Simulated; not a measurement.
## Telling isomers of C3HP apart by their spectra

These gas-phase data were calculated for one isomer of C3HP at B3LYP/6-31G* (harmonic, unscaled wavenumbers; equilibrium rotational constants with average atomic masses):

```
rotational constants            : 2.65 GHz
all wavenumbers above 1500 cm⁻¹ : 3491, 2185, 1591
dipole moment                   : 0.87 D (PBE0/def2-TZVPD)
```

Candidates:

(1) `C1=C2P=C12`, a singlet
(2) `C#CC#P`, a singlet

**Question.** Which candidate do the data belong to?

**Answer.** Candidate (2). The band at 2185 cm⁻¹ lies where the C≡C stretch is expected; (1) has no mode between 2050 and 2400 cm⁻¹.

The same quantities for all candidates:

|  | rotational constants (GHz) | wavenumbers above 1500 cm⁻¹ | dipole (D) | E above the lowest, B3LYP/6-31G* (kcal/mol) |
| --- | --- | --- | --- | --- |
| (1) | 36.38, 5.964, 5.124 | 3361, 1588 | 1.42 | 52.1 |
| (2) | 2.65 | 3491, 2185, 1591 | 0.87 | 0.0 |

Programs: an electronic-structure code.

Cost: 6 timed runs behind this (inputs of 5 atoms) took 6 to 37 s of wall time each (median 15 s), on one thread of AMD EPYC 7R43 (Zen 3). The hosts were shared, and the program was a development build.
